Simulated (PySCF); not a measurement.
PySCF input for H₃Si, SMILES [SiH3] (connectivity only; charge and spin as stated), charge +1, multiplicity 1, PBE/def2-TZVPD. Geometry optimised at B3LYP-D3(BJ)/def2-TZVPD. The multiplicity is an assumed one; other spin states were not compared. The isomer is the one that the SMILES or the coordinates give; other isomers of the formula were not compared.

```python
import numpy as np
from pyscf import gto, scf, dft, lo
from pyscf.data import radii
from pyscf.prop.polarizability import rks as pol

mol = gto.M(
    atom='''
    Si   -0.00000000    0.00000000    0.00000000
    H    -1.46768733    0.00000000    0.00000000
    H     0.73384367    1.27105451    0.00000000
    H     0.73384367   -1.27105452    0.00000000
    ''',
    basis='def2-TZVPD',
    charge=1,
    spin=0,
    symmetry=True,
    max_memory=1600,
    verbose=4,
)
mf = dft.RKS(mol, xc='pbe').density_fit(auxbasis='def2-universal-jkfit')
mf.grids.level = 3
mf.conv_tol = 1e-10
mf.max_cycle = 100
mf.kernel()
mf.analyze()

# [left out here: the lines that compute and print the populations, bond orders and multipoles]
```

Program output:

```
PySCF version 2.14.0

[INPUT] verbose = 4
[INPUT] num. atoms = 4
[INPUT] num. electrons = 16
[INPUT] charge = 1
[INPUT] spin (= nelec alpha-beta = 2S) = 0
[INPUT] symmetry True subgroup None
[INPUT] Mole.unit = angstrom
[INPUT] Symbol           X                Y                Z      unit          X                Y                Z       unit  Magmom
[INPUT]  1 Si     0.000000000000   0.000000000000   0.000000000000 AA    0.000000000000   0.000000000000   0.000000000000 Bohr   0.0
[INPUT]  2 H     -1.467687330000   0.000000000000   0.000000000000 AA   -2.773527090194   0.000000000000   0.000000000000 Bohr   0.0
[INPUT]  3 H      0.733843670000   1.271054510000   0.000000000000 AA    1.386763554546   2.401944913293   0.000000000000 Bohr   0.0
[INPUT]  4 H      0.733843670000  -1.271054520000   0.000000000000 AA    1.386763554546  -2.401944932191   0.000000000000 Bohr   0.0

nuclear repulsion = 15.7676666909467
point group symmetry = D3h, use subgroup C2v
symmetry origin: [ 1.11160359e-09 -1.11160362e-09  0.00000000e+00]
symmetry axis x: [ 4.00790612e-10  1.00000000e+00 -0.00000000e+00]
symmetry axis y: [0. 0. 1.]
symmetry axis z: [ 1.00000000e+00 -4.00790612e-10  0.00000000e+00]
num. orbitals of irrep A1 = 31
num. orbitals of irrep A2 = 6
num. orbitals of irrep B1 = 19
num. orbitals of irrep B2 = 14
number of shells = 30
number of NR pGTOs = 102
number of NR cGTOs = 70
basis = def2-TZVPD
ecp = {}


[settings echo left out]
init E= -290.908182857591
HOMO (A1) = -0.363063242845056  LUMO (B2) = -0.155760502646973  gap/eV = 5.64099
cycle= 1 E= -290.756210461371  delta_E= 0.152  |g|= 0.249  |ddm|= 1.28
HOMO (B1) = -0.624301781747317  LUMO (B2) = -0.451281551946185  gap/eV = 4.70812
cycle= 2 E= -290.764110054413  delta_E= -0.0079  |g|= 0.224  |ddm|= 0.587
HOMO (B1) = -0.603840858634498  LUMO (B2) = -0.417303103772409  gap/eV = 5.07595
cycle= 3 E= -290.774955971337  delta_E= -0.0108  |g|= 0.01  |ddm|= 0.266
HOMO (A1) = -0.600413092671007  LUMO (B2) = -0.413400060401437  gap/eV = 5.08888
cycle= 4 E= -290.774993817966  delta_E= -3.78e-05  |g|= 0.00189  |ddm|= 0.0196
HOMO (A1) = -0.600612101604876  LUMO (B2) = -0.413782993987062  gap/eV = 5.08388
cycle= 5 E= -290.774995176525  delta_E= -1.36e-06  |g|= 8.67e-05  |ddm|= 0.0032
HOMO (A1) = -0.600661622637976  LUMO (B2) = -0.413805308811884  gap/eV = 5.08462
cycle= 6 E= -290.774995179944  delta_E= -3.42e-09  |g|= 1.37e-05  |ddm|= 0.000159
HOMO (A1) = -0.600654796687635  LUMO (B2) = -0.413801936546663  gap/eV = 5.08453
cycle= 7 E= -290.774995180017  delta_E= -7.26e-11  |g|= 3.03e-07  |ddm|= 1.69e-05
HOMO (A1) = -0.600654787898268  LUMO (B2) = -0.413801944500269  gap/eV = 5.08452
Extra cycle  E= -290.774995180016  delta_E= 6.25e-13  |g|= 1.75e-07  |ddm|= 3.63e-07
converged SCF energy = -290.774995180016
**** SCF Summaries ****
Total Energy =                        -290.774995180016106
Nuclear Repulsion Energy =              15.767666690946694
One-electron Energy =                 -428.778131454955769
Two-electron Energy =                  122.235469583993023
Two-electron Coulomb Energy =          143.788512861732613
DFT Exchange-Correlation Energy =      -21.553043277739587
HOMO-LUMO gap [eV] =                     5.084524850637547
Wave-function symmetry = A1
occupancy for each irrep:     A1   A2   B1   B2
                               5    0    2    1
**** MO energy ****
MO #1 (A1 #1), energy= -65.7471738233493 occ= 2
MO #2 (A1 #2), energy= -5.39058038504725 occ= 2
MO #3 (B2 #1), energy= -3.81115644744277 occ= 2
MO #4 (B1 #1), energy= -3.79544998597762 occ= 2
MO #5 (A1 #3), energy= -3.79544997323267 occ= 2
MO #6 (A1 #4), energy= -0.769521888392225 occ= 2
MO #7 (B1 #2), energy= -0.600654792229015 occ= 2
MO #8 (A1 #5), energy= -0.600654787898268 occ= 2
MO #9 (B2 #2), energy= -0.413801944500269 occ= 0
MO #10 (A1 #6), energy= -0.262614659825291 occ= 0
MO #11 (A1 #7), energy= -0.225792840180606 occ= 0
MO #12 (B1 #3), energy= -0.225792737600757 occ= 0
MO #13 (A1 #8), energy= -0.162648162883418 occ= 0
MO #14 (B2 #3), energy= -0.14280922812339 occ= 0
MO #15 (A2 #1), energy= -0.142809162249583 occ= 0
MO #16 (A1 #9), energy= -0.0996230712367048 occ= 0
MO #17 (B1 #4), energy= -0.0996226374540843 occ= 0
MO #18 (B2 #4), energy= -0.0360188415844549 occ= 0
MO #19 (A1 #10), energy= -0.0327762063125228 occ= 0
MO #20 (B1 #5), energy= -0.0104242886883821 occ= 0
MO #21 (A1 #11), energy= -0.0104234786878656 occ= 0
MO #22 (B1 #6), energy= 0.0310329986349736 occ= 0
MO #23 (A1 #12), energy= 0.0338904000981319 occ= 0
MO #24 (B2 #5), energy= 0.0347901890662099 occ= 0
MO #25 (A2 #2), energy= 0.0347902568469331 occ= 0
MO #26 (B2 #6), energy= 0.0701345819495405 occ= 0
MO #27 (A1 #13), energy= 0.0822501218191576 occ= 0
MO #28 (B1 #7), energy= 0.0822511784526583 occ= 0
MO #29 (A2 #3), energy= 0.11210177841865 occ= 0
MO #30 (B2 #7), energy= 0.112101778959364 occ= 0
MO #31 (A1 #14), energy= 0.121284160984874 occ= 0
MO #32 (B1 #8), energy= 0.196974243200893 occ= 0
MO #33 (A1 #15), energy= 0.196974512484765 occ= 0
MO #34 (A1 #16), energy= 0.224289715663417 occ= 0
MO #35 (B1 #9), energy= 0.224290287433774 occ= 0
MO #36 (A1 #17), energy= 0.238180579762892 occ= 0
MO #37 (A1 #18), energy= 0.367481279738234 occ= 0
MO #38 (A1 #19), energy= 0.413239576391414 occ= 0
MO #39 (B1 #10), energy= 0.413239755705499 occ= 0
MO #40 (B1 #11), energy= 0.657772293805004 occ= 0
MO #41 (B2 #8), energy= 0.678339602530074 occ= 0
MO #42 (A2 #4), energy= 0.678339611243241 occ= 0
MO #43 (B2 #9), energy= 0.720349495125598 occ= 0
MO #44 (B2 #10), energy= 0.764702036981077 occ= 0
MO #45 (A2 #5), energy= 0.764702081050428 occ= 0
MO #46 (A1 #20), energy= 0.79744822534281 occ= 0
MO #47 (B1 #12), energy= 0.797448506296313 occ= 0
MO #48 (A1 #21), energy= 0.834483768788669 occ= 0
MO #49 (B1 #13), energy= 0.844185693575921 occ= 0
MO #50 (A1 #22), energy= 0.844185778780369 occ= 0
MO #51 (B2 #11), energy= 0.89190057861979 occ= 0
MO #52 (A1 #23), energy= 1.02026121642954 occ= 0
MO #53 (B1 #14), energy= 1.16994442600346 occ= 0
MO #54 (A1 #24), energy= 1.16994471492078 occ= 0
MO #55 (B1 #15), energy= 1.44665877361905 occ= 0
MO #56 (A1 #25), energy= 1.4466592096581 occ= 0
MO #57 (B2 #12), energy= 1.55832213893983 occ= 0
MO #58 (B2 #13), energy= 1.59891219935828 occ= 0
MO #59 (A2 #6), energy= 1.59891230113166 occ= 0
MO #60 (B1 #16), energy= 2.02135968384609 occ= 0
MO #61 (B1 #17), energy= 2.06184648092779 occ= 0
MO #62 (A1 #26), energy= 2.06184686262822 occ= 0
MO #63 (A1 #27), energy= 2.09819295370969 occ= 0
MO #64 (A1 #28), energy= 2.39958482204897 occ= 0
MO #65 (B1 #18), energy= 2.62408976258808 occ= 0
MO #66 (A1 #29), energy= 2.6240912090551 occ= 0
MO #67 (B2 #14), energy= 5.53765027435213 occ= 0
MO #68 (A1 #30), energy= 5.84858409490686 occ= 0
MO #69 (B1 #19), energy= 5.84858483511653 occ= 0
MO #70 (A1 #31), energy= 10.0216887292844 occ= 0
 ** Mulliken pop on meta-lowdin orthogonal AOs  **
 ** Mulliken pop  **
pop of  0 Si 1s           1.99998
pop of  0 Si 2s           1.99955
pop of  0 Si 3s           1.22761
pop of  0 Si 4s           0.01166
pop of  0 Si 5s           0.00014
pop of  0 Si 6s           0.00008
pop of  0 Si 2px          1.99982
pop of  0 Si 2py          1.99982
pop of  0 Si 2pz          1.99971
pop of  0 Si 3px          0.89125
pop of  0 Si 3py          0.89125
pop of  0 Si 3pz          0.00013
pop of  0 Si 4px          0.02355
pop of  0 Si 4py          0.02355
pop of  0 Si 4pz          0.00007
pop of  0 Si 5px          0.00016
pop of  0 Si 5py          0.00016
pop of  0 Si 5pz          0.00007
pop of  0 Si 6px          0.00006
pop of  0 Si 6py          0.00006
pop of  0 Si 6pz          0.00001
pop of  0 Si 3dxy         0.00754
pop of  0 Si 3dyz         0.00000
pop of  0 Si 3dz^2        0.00287
pop of  0 Si 3dxz         0.00000
pop of  0 Si 3dx2-y2      0.00754
pop of  0 Si 4dxy         0.00281
pop of  0 Si 4dyz         0.00000
pop of  0 Si 4dz^2        0.00033
pop of  0 Si 4dxz         0.00000
pop of  0 Si 4dx2-y2      0.00281
pop of  0 Si 5dxy         0.00011
pop of  0 Si 5dyz         0.00000
pop of  0 Si 5dz^2        0.00001
pop of  0 Si 5dxz         0.00000
pop of  0 Si 5dx2-y2      0.00011
pop of  0 Si 4f-3         0.00000
pop of  0 Si 4f-2         0.00000
pop of  0 Si 4f-1         0.00009
pop of  0 Si 4f+0         0.00000
pop of  0 Si 4f+1         0.00009
pop of  0 Si 4f+2         0.00000
pop of  0 Si 4f+3         0.00166
pop of  1 H 1s            0.94794
pop of  1 H 2s            0.01044
pop of  1 H 3s            0.00047
pop of  1 H 2px           0.00635
pop of  1 H 2py           0.00104
pop of  1 H 2pz           0.00000
pop of  1 H 3px           0.00017
pop of  1 H 3py           0.00203
pop of  1 H 3pz           0.00000
pop of  2 H 1s            0.94794
pop of  2 H 2s            0.01044
pop of  2 H 3s            0.00047
pop of  2 H 2px           0.00237
pop of  2 H 2py           0.00503
pop of  2 H 2pz           0.00000
pop of  2 H 3px           0.00156
pop of  2 H 3py           0.00063
pop of  2 H 3pz           0.00000
pop of  3 H 1s            0.94794
pop of  3 H 2s            0.01044
pop of  3 H 3s            0.00047
pop of  3 H 2px           0.00237
pop of  3 H 2py           0.00503
pop of  3 H 2pz           0.00000
pop of  3 H 3px           0.00156
pop of  3 H 3py           0.00063
pop of  3 H 3pz           0.00000
 [note: PySCF takes these on meta-Lowdin orbitals]
 ** Mulliken atomic charges  **
charge of    0Si =      0.90536
charge of    1H =      0.03155
charge of    2H =      0.03155
charge of    3H =      0.03155

WARN: System has nonzero charge 1; the dipole moment is origin-dependent.
Location of origin: [0. 0. 0.]

Dipole moment(X, Y, Z, Debye):  0.00000, -0.00000,  0.00000
Mulliken charges [0.5165 0.1612 0.1612 0.1612] spin [0. 0. 0. 0.]
lowdin charges [ 1.1898 -0.0633 -0.0633 -0.0633] spin [0. 0. 0. 0.]
meta_lowdin charges [0.9054 0.0315 0.0315 0.0315] spin [0. 0. 0. 0.]
IAO charges [9.993e-01 2.000e-04 2.000e-04 2.000e-04] spin [0. 0. 0. 0.]
bond order Si1-H2: Mayer 0.872, Wiberg (Lowdin) 1.011
bond order Si1-H3: Mayer 0.872, Wiberg (Lowdin) 1.011
bond order H2-H3: Mayer 0.028, Wiberg (Lowdin) 0.133
bond order Si1-H4: Mayer 0.872, Wiberg (Lowdin) 1.011
bond order H2-H4: Mayer 0.028, Wiberg (Lowdin) 0.133
bond order H3-H4: Mayer 0.028, Wiberg (Lowdin) 0.133
dipole / D [ 0. -0.  0.] traceless quadrupole (Buckingham) / D A [[-0.6646 -0.     -0.    ]
 [-0.     -0.6646  0.    ]
 [-0.      0.      1.3291]]
ESP charges [ 1.0071e+00 -3.0000e-04 -3.4000e-03 -3.4000e-03]
Isotropic polarizability 20.7157510049
Polarizability anisotropy 6.01974210629
```

The calculation finished and met its thresholds.
